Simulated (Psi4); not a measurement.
# [SiH3]+ (SMILES [SiH3+]) at CCSD(T)/6-311++G(2d,2p)

Aim: the energy change on altering one bond length of [SiH3]+ at CCSD(T)/6-311++G(2d,2p), from 2 runs. 

The results are computed with Psi4 1.11.

8 further runs of the same task are left out: 2 that didn't finish, 6 set aside as unsound or not needed.

## (1) The molecule

[SiH3]+ has 4 atoms, charge +1, and is taken as a singlet. SMILES: `[SiH3+]`. Geometry: relaxed at PBE0-D4/def2-TZVP.

Bond lengths: Si1–H2 1.472 Å, Si1–H3 1.472 Å, Si1–H4 1.472 Å. Angles: H2–Si1–H3 120.0°, H2–Si1–H4 120.0°, H3–Si1–H4 120.0°.

## (2) A single-point energy at CCSD(T)/6-311++G(2d,2p)

The input, job.in:

```
memory 1600 mb

molecule {
  1 1
  Si     0.000000     0.000000     0.000000
  H      0.686900     0.675400     1.113000
  H     -0.118400    -1.467200    -0.009900
  H     -0.568500     0.791700    -1.103100
}

set basis 6-311++G(2d,2p)
set reference rhf
set scf_type pk
set freeze_core true

E, wfn = energy("ccsd(t)", return_wfn=True)
```

Command:

```
psi4 -n 1 job.in job.out
```

job.out:

```text
[...]
  Running in c1 symmetry.
[...]
  Nuclear repulsion =   15.721450087033412
[...]
  Multiplicity = 1
[...]
  Nalpha       = 8
  Nbeta        = 8
[...]
    Number of basis functions: 65
[...]
   @RHF iter   1:  -290.32355089247710   -2.34233e-01   3.03633e-03 DIIS/ADIIS
[...]
   @RHF iter   8:  -290.35832290050337   -3.08091e-11   8.54588e-09 DIIS
[...]
    Orbital Energies [Eh]
    ---------------------
    Doubly Occupied:
       1A    -69.120833     2A     -6.463244     3A     -4.570518
       4A     -4.567056     5A     -4.567056     6A     -0.987049
       7A     -0.774990     8A     -0.774980
[...]
  @RHF Final Energy:  -290.35832290050337
   => Energetics <=
    Nuclear Repulsion Energy =             15.7214500870334124
    One-Electron Energy =                -428.5080949240043537
    Two-Electron Energy =                 122.4283219364675404
    Total Energy =                       -290.3583229005033672
[...]
 Multipole Moments:
 ------------------------------------------------------------------------------------
     Multipole            Electronic (a.u.)      Nuclear  (a.u.)        Total (a.u.)
 ------------------------------------------------------------------------------------
 L = 1.  Multiply by 2.5417464519 to convert [e a0] to [Debye]
 Dipole X            :         -0.0000023            0.0000000           -0.0000023
 Dipole Y            :          0.0001275           -0.0000845            0.0000429
 Dipole Z            :         -0.0000053           -0.0000000           -0.0000053
 Magnitude           :                                                    0.0000433
[...]
      * MP2 total energy                      = -290.448975410043317
[...]
      * CCSD total energy                     = -290.473259485653102
[...]
      * CCSD(T) total energy                  = -290.475121855787677
[...]
```

Wall time 3.9 s (1 thread of AMD EPYC 9R45 (Zen 5), shared host); peak memory 0.35 GiB.

## (3) The distorted shape at the same level

The input, job.json:

```json
{
  "schema_name": "qcschema_input",
  "schema_version": 1,
  "molecule": {
    "schema_name": "qcschema_molecule",
    "schema_version": 2,
    "symbols": ["Si", "H", "H", "H"],
    "geometry": [0.22374357, 2.77259483, 0.01870829, 1.52179645, 4.04891586, 2.12197347, -0.22374357, -2.77260617, -0.01870829, -0.85056573, 4.268691, -2.0658486],
    "molecular_charge": 1,
    "molecular_multiplicity": 1
  },
  "driver": "energy",
  "model": {
    "method": "ccsd(t)",
    "basis": "6-311++G(2d,2p)"
  },
  "keywords": {
    "reference": "rhf",
    "scf_type": "pk",
    "freeze_core": true
  }
}
```

Command:

```
psi4 --qcschema job.json -n 1 --memory 1600MB
```

stdout:

```text
[...]
  Running in c1 symmetry.
[...]
  Nuclear repulsion =   13.061634336499218
[...]
  Multiplicity = 1
[...]
  Nalpha       = 8
  Nbeta        = 8
[...]
    Number of basis functions: 65
[...]
   @RHF iter   1:  -290.14432697396296   -3.00843e-01   2.81941e-03 ADIIS/DIIS
[...]
   @RHF iter   9:  -290.17465928909849   -1.30171e-11   4.69980e-09 DIIS
[...]
    Orbital Energies [Eh]
    ---------------------
    Doubly Occupied:
       1A    -69.126113     2A     -6.463400     3A     -4.569605
       4A     -4.566685     5A     -4.566577     6A     -0.942542
       7A     -0.761766     8A     -0.571229
[...]
  @RHF Final Energy:  -290.17465928909849
   => Energetics <=
    Nuclear Repulsion Energy =             13.0616343364992176
    One-Electron Energy =                -423.3367515044751030
    Two-Electron Energy =                 120.1004578788773927
    Total Energy =                       -290.1746592890984857
[...]
 Multipole Moments:
 ------------------------------------------------------------------------------------
     Multipole            Electronic (a.u.)      Nuclear  (a.u.)        Total (a.u.)
 ------------------------------------------------------------------------------------
 L = 1.  Multiply by 2.5417464519 to convert [e a0] to [Debye]
 Dipole X            :          0.0408303           -0.1000870           -0.0592566
 Dipole Y            :          0.5060565           -1.2403464           -0.7342899
 Dipole Z            :          0.0034140           -0.0083688           -0.0049548
 Magnitude           :                                                    0.7366937
[...]
      * MP2 total energy                      = -290.288153951409868
[...]
      * CCSD total energy                     = -290.335601062876833
[...]
      * CCSD(T) total energy                  = -290.342454899543668
[...]
```

The result, in JSON:

```text
{
 "driver": "energy",
 "model": {
  "method": "ccsd(t)",
  "basis": "6-311++G(2d,2p)"
 },
 "success": true,
 "return_result": -290.34245489954367,
 "properties": {
  "calcinfo_nbasis": 65,
  "calcinfo_nmo": 65,
  "calcinfo_nalpha": 8,
  "calcinfo_nbeta": 8,
  "calcinfo_natom": 4,
  "nuclear_repulsion_energy": 13.061634336499218,
  "return_energy": -290.34245489954367,
  "scf_one_electron_energy": -423.3367515044751,
  "scf_two_electron_energy": 120.10045787887739,
  "scf_dipole_moment": [-0.059256623291559965, -0.7342899172848494, -0.004954773005138231],
  "scf_total_energy": -290.1746592890985,
  "scf_iterations": 9,
  "mp2_same_spin_correlation_energy": -0.008524380627967218,
  "mp2_opposite_spin_correlation_energy": -0.10497028168213819,
  "mp2_singles_energy": -2.1049035552138037e-27,
  "mp2_doubles_energy": -0.11349466231010541,
  "mp2_correlation_energy": -0.11349466231010541,
  "mp2_total_energy": -290.28815395140987,
  "ccsd_same_spin_correlation_energy": -0.00873323224877437,
  "ccsd_opposite_spin_correlation_energy": -0.15220854152830834,
  "ccsd_singles_energy": 0.0,
  "ccsd_doubles_energy": -0.16094177377708271,
  "ccsd_correlation_energy": -0.16094177377708224,
  "ccsd_total_energy": -290.33560106287683,
  "ccsd_iterations": 14,
  "ccsd_prt_pr_correlation_energy": -0.16779561044390395,
  "ccsd_prt_pr_total_energy": -290.34245489954367
 }
}
```

It took 4.5 s on 1 thread of AMD EPYC 9R45 (Zen 5), shared host; peak memory 0.35 GiB.

## (4) What came out

At CCSD(T)/6-311++G(2d,2p), 5 core orbitals frozen:

| quantity | value |
| --- | --- |
| first shape: total energy | -290.47512 Eh |
| first shape: HOMO energy (Hartree–Fock orbitals) | -21.09 eV |
| first shape: LUMO energy (Hartree–Fock orbitals) | -6.65 eV |
| first shape: HOMO–LUMO gap (Hartree–Fock orbitals) | 14.43 eV |
| first shape: correlation energy (5 core orbitals frozen) | -116.8 mEh |
| first shape: (T) correction | -1.86 mEh |
| first shape: T1 diagnostic | 0.009 |
| distorted shape: total energy | -290.34245 Eh |
| distorted shape: HOMO energy (Hartree–Fock orbitals) | -15.54 eV |
| distorted shape: LUMO energy (Hartree–Fock orbitals) | -7.47 eV |
| distorted shape: HOMO–LUMO gap (Hartree–Fock orbitals) | 8.07 eV |
| distorted shape: correlation energy (5 core orbitals frozen) | -167.8 mEh |
| distorted shape: (T) correction | -6.85 mEh |
| distorted shape: T1 diagnostic | 0.042 |
| energy change with the Si1–H3 bond stretched from 1.472 to 2.944 Å | 3.610 eV |

What this shows: With the Si1–H3 bond stretched from 1.472 to 2.944 Å the energy rises by 3.61 eV (348 kJ/mol). The first shape isn't relaxed at this level, so the change isn't measured from a minimum. The triples (first shape) make up 1.6 % of the correlation energy. The T1 diagnostic (distorted shape) of 0.042 is above the customary mark for such species, so a single reference may not serve. The triples (distorted shape) make up 4.1 % of the correlation energy.
